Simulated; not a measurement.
## What each rung costs, and what it gives

The pair of Cl2 (SMILES ClCl, atoms 1–2) and CH3F (SMILES CF, atoms 3–7), both closed shells, in one local arrangement (a lower one may exist), relaxed at PBE0-D4/def2-TZVP:

```json
{"atom": "Cl1", "x (Å)": "0.1792", "y (Å)": "0.9110", "z (Å)": "-2.6433"}
{"atom": "Cl2", "x (Å)": "0.0404", "y (Å)": "-1.0615", "z (Å)": "-2.5226"}
{"atom": "C3", "x (Å)": "-0.1024", "y (Å)": "0.0271", "z (Å)": "1.0521"}
{"atom": "F4", "x (Å)": "1.2070", "y (Å)": "0.0937", "z (Å)": "0.6328"}
{"atom": "H5", "x (Å)": "-0.7301", "y (Å)": "0.5778", "z (Å)": "0.3480"}
{"atom": "H6", "x (Å)": "-0.1806", "y (Å)": "0.4713", "z (Å)": "2.0471"}
{"atom": "H7", "x (Å)": "-0.4135", "y (Å)": "-1.0194", "z (Å)": "1.0860"}
```

Interaction energies are counterpoise-corrected; the time is that of the whole pair.

Basis: as named in each row; cores frozen in the correlated methods. B3LYP uses VWN-RPA correlation. Extrapolation: Hartree–Fock as exp(−7.88 √X), correlation as X^−2.97.

Times are rough, for one single point on 4 threads of a shared host (Intel Xeon 6975P-C).

The estimate by CCSD(T) at an estimated basis limit (MP2 extrapolated from triple and quadruple zeta, plus CCSD(T) − MP2 in triple zeta) is -0.044 eV.

```
   method        basis  time (s)  interaction energy (eV)  method less estimate
       HF       STO-3G   under 1                    0.020                 0.064
   PBE-D4       STO-3G   under 1                   -0.036                 0.008
    SPW92     def2-SVP   under 1                   -0.043                 0.001
 B3LYP-D4        6-31G   under 1                   -0.041                 0.003
   PBE-D4     def2-SVP   under 1                   -0.037                 0.007
  PBE0-D4     def2-SVP   under 1                   -0.035                 0.010
  CCSD(T)     def2-SVP   under 1                    0.008                 0.052
   PBE-D4  def2-TZVPPD   under 1                   -0.049                -0.005
revPBE-D4  def2-TZVPPD   under 1                   -0.038                 0.006
  BLYP-D4  def2-TZVPPD         1                   -0.037                 0.007
  wB97M-V     def2-SVP         1                   -0.031                 0.013
 B3LYP-D4  def2-TZVPPD         1                   -0.042                 0.002
 HSE06-D4  def2-TZVPPD         1                   -0.043                 0.002
r2SCAN-D4  def2-TZVPPD         2                   -0.045                 0.000
  PBE0-D4  def2-TZVPPD         2                   -0.043                 0.001
   B2PLYP  def2-TZVPPD         2                   -0.003                 0.041
  wB97X-V  def2-TZVPPD         3                   -0.048                -0.004
   B97M-V  def2-TZVPPD         3                   -0.042                 0.002
  wB97M-V  def2-TZVPPD         3                   -0.045                 0.000
      MP2  def2-QZVPPD         7                   -0.044                 0.001
  CCSD(T)  def2-TZVPPD        22                   -0.034                 0.010
```

No T1 diagnostic of these runs exceeds 0.011.
